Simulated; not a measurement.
System: C$_{4}$H$_{11}$Si (charge 0, doublet). It need not be the lowest isomer of its formula. 
Structure (B3LYP-D3(BJ)/def2-TZVP minimum search):
```xyz
16

C     -0.6926    -1.4584     0.5209
C      0.1788    -0.2515     0.1478
C      0.6934     0.4277     1.4289
C      1.3700    -0.7113    -0.7037
Si    -0.8603     1.0231    -0.8249
H     -1.0640    -1.9769    -0.3653
H     -1.5544    -1.1638     1.1239
H     -0.1092    -2.1764     1.1067
H      1.2949    -0.2823     2.0087
H      1.3249     1.2899     1.2057
H     -0.1259     0.7644     2.0671
H      2.0086     0.1268    -0.9915
H      1.9863    -1.4173    -0.1375
H      1.0432    -1.2137    -1.6164
H     -0.0321     2.2046    -1.1998
H     -2.0255     1.4826    -0.0163
```
Charge 0, spin multiplicity 2.


Wanted: enthalpy of formation at 298 K (from the atomisation energy, B3LYP-D3(BJ)/def2-TZVP harmonic zero-point and thermal terms from the program, and the atoms' enthalpies of formation in the G2/97 table, which holds older values for B and Si; no spin-orbit terms, and no core term in the frozen-core levels), in kJ/mol. Correlated levels leave the core frozen unless marked. UHF or UKS for open shells. No spin-orbit coupling. Non-relativistic. The coupled-cluster limit lacks core correlation, which all-electron functionals hold. CBS(X,Y): correlation extrapolated as X^-3; Hartree-Fock from the larger set. The bracket is a focal-point correction in the basis named.

```json
[
 {"level": "HF/cc-pV(T+d)Z", "program": "unnamed code", "enthalpy of formation at 298 K (kJ/mol)": "1490.0", "minus last row": "1406.3"},
 {"level": "RPA@PBE/cc-pV(T+d)Z", "program": "unnamed code", "enthalpy of formation at 298 K (kJ/mol)": "430.4", "minus last row": "346.7"},
 {"level": "RI-MP2/CBS(cc-pV(T+d)Z,cc-pV(Q+d)Z)", "program": "unnamed code", "enthalpy of formation at 298 K (kJ/mol)": "53.0", "minus last row": "-30.7"},
 {"level": "CCSD/STO-3G", "program": "unnamed code", "enthalpy of formation at 298 K (kJ/mol)": "-400.4", "minus last row": "-484.1"},
 {"level": "CCSD(T)/cc-pV(D+d)Z", "program": "unnamed code", "enthalpy of formation at 298 K (kJ/mol)": "476.2", "minus last row": "392.5"},
 {"level": "CCSD(T) with core electrons (1s frozen past Ne)/cc-pwCVTZ", "program": "unnamed code", "enthalpy of formation at 298 K (kJ/mol)": "188.4", "minus last row": "104.7"},
 {"level": "RI-MP2/CBS(cc-pV(T+d)Z,cc-pV(Q+d)Z)+[CCSD(T)-MP2]/cc-pV(T+d)Z", "program": "unnamed code", "enthalpy of formation at 298 K (kJ/mol)": "83.7", "minus last row": "0.0"}
]
```
